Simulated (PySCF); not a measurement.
Gas-phase reaction: 2 AlF₃.NH₃ + 3 H₂ = 2 AlH₃ + 3 F₂ + 2 NH₃

Energies from PySCF, thermal terms from the rigid-rotor harmonic-oscillator model, ideal gas at 1 bar. † marks an energy on the PBE0/def2-TZVP geometry and frequencies; other levels use their own. CCSD(T) freezes the core. All species are closed-shell singlets. B3LYP is the form with VWN-RPA correlation. Adducts (AlF₃.NH₃) have no counterpoise correction, and HF, PBE, BLYP, B3LYP and PBE0 lack dispersion. AlF₃.NH₃, AlH₃: computed as isolated molecules; such fragments, hydroxides, amides, oligomers or adducts are transient or little studied in the gas. CCSD(T) isn't extrapolated to the basis-set limit; its ΔH°(298 K) is 2914.0 kJ in def2-SVP and 2963.8 kJ in def2-TZVPP. The harmonic model lacks anharmonicity and excited electronic states, which grow with temperature; levels with a mode under 35 cm⁻¹ are left out. Soft modes under 120 cm⁻¹ make the harmonic entropy rough for AlF₃.NH₃.

```json
[
 {"level": "B3LYP/def2-TZVP†", "ΔE electronic, kJ": "2936", "ΔH°(298 K), kJ": "2906", "ΔS°(298 K), J/K": "313", "ΔG°(800 K), kJ": "2670"},
 {"level": "BLYP/def2-TZVP†", "ΔE electronic, kJ": "2836", "ΔH°(298 K), kJ": "2807", "ΔS°(298 K), J/K": "313", "ΔG°(800 K), kJ": "2570"},
 {"level": "CCSD(T)/def2-SVP†", "ΔE electronic, kJ": "2944", "ΔH°(298 K), kJ": "2914", "ΔS°(298 K), J/K": "313", "ΔG°(800 K), kJ": "2677"},
 {"level": "HF/def2-TZVP†", "ΔE electronic, kJ": "3084", "ΔH°(298 K), kJ": "3054", "ΔS°(298 K), J/K": "313", "ΔG°(800 K), kJ": "2817"},
 {"level": "PBE/def2-TZVP†", "ΔE electronic, kJ": "2839", "ΔH°(298 K), kJ": "2809", "ΔS°(298 K), J/K": "313", "ΔG°(800 K), kJ": "2573"},
 {"level": "PBE0/def2-SVP†", "ΔE electronic, kJ": "2912", "ΔH°(298 K), kJ": "2882", "ΔS°(298 K), J/K": "313", "ΔG°(800 K), kJ": "2645"},
 {"level": "PBE0/def2-TZVP", "ΔE electronic, kJ": "2938", "ΔH°(298 K), kJ": "2909", "ΔS°(298 K), J/K": "313", "ΔG°(800 K), kJ": "2672"}
]
```
ΔH° is lowest at BLYP/def2-TZVP† and highest at HF/def2-TZVP†. No reference value is set beside these.
